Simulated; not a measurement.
Input file:

```yaml
crystal:
  periodic: [false, false, false]
  atoms:
    - {symbol: Si, position_ang: [0.000000, 0.000000, 0.010685]}
    - {symbol: N, position_ang: [0.000000, 0.000000, -0.704486]}
    - {symbol: H, position_ang: [0.000000, 0.000000, 0.693801]}
basis:
  gaussian: {orbitals: 6-31G}
magnetization: {spin_polarized: true, initial_magnetization: 0}
correlation: {method: mp2, electrons: valence}
output: {forces: true}
```

```sh
$ dft run in.yaml --threads 1 --pin off --events-out ev --progress --plain --max-ram 2393MiB
```

How does this run end?

Converged. The input was made wrong on purpose (coordinates in the wrong unit), so the run isn't a sound calculation of what was asked.
```
310 factors; integrals over basis functions are off by at most 1.1e-4 eV
mean field evaluation 1: about -9205.4549 eV, gradient 3.7e1 eV
mean field evaluation 2: about -9205.5077 eV, gradient 3.7e1 eV
mean field evaluation 4: about -9212.5143 eV, gradient 3.2e0 eV
mean field evaluation 8: about -9212.9379 eV, gradient 1.2e-3 eV
mean field evaluation 16: about -9212.9372 eV, gradient 1.1e-5 eV
mean field evaluation 32: about -9215.2042 eV, gradient 4.0e-5 eV
mean field evaluation 64: about -9213.2132 eV, gradient 1.1e1 eV
mean field evaluation 96: about -9215.4063 eV, gradient 3.1e-2 eV
mean field evaluation 128: about -9214.4454 eV, gradient 1.4e-6 eV
mean field evaluation 160: about -9214.6847 eV, gradient 3.2e0 eV
mean field evaluation 192: about -9212.9372 eV, gradient 1.9e-2 eV
mean field -9215.40670175 eV, -338.6599498625 hartree, gradient 1.3e-6 eV, S^2 1.000745; 20 other end points of the search recorded, 0 dependent functions left out
6 core orbitals not correlated: weight in the atoms' cores, before any rotation towards them, 0.997 or more for the frozen orbitals, at most 0.000 for the correlated occupied ones
reference -9215.40670175 eV, -338.6599498625 hartree; 5, 5 occupied and 13, 13 virtual orbitals, 310 factors
second order -1.96898564 eV of doubles, -0.00000000 eV of singles
the calculation of the forces begins
Total energy: -9217.37568739 eV, -338.7323087500 hartree
Atom 0 at     0.000000     0.000000     0.010685 Å, force    -0.000000     0.000000   319.118180 eV/Å
Atom 1 at     0.000000     0.000000    -0.704486 Å, force     0.000000     0.000000  -444.048457 eV/Å
Atom 2 at     0.000000     0.000000     0.693801 Å, force     0.000000     0.000000   124.930277 eV/Å
Dipole moment:    -0.000000    -0.000000    -0.410376 e Å
```

Run time: the MP2/6-31G run behind this (3 atoms in its input) took 0.84 s on one thread of Arm Neoverse V1. The host was shared, so the time is rough. The program was a development build.
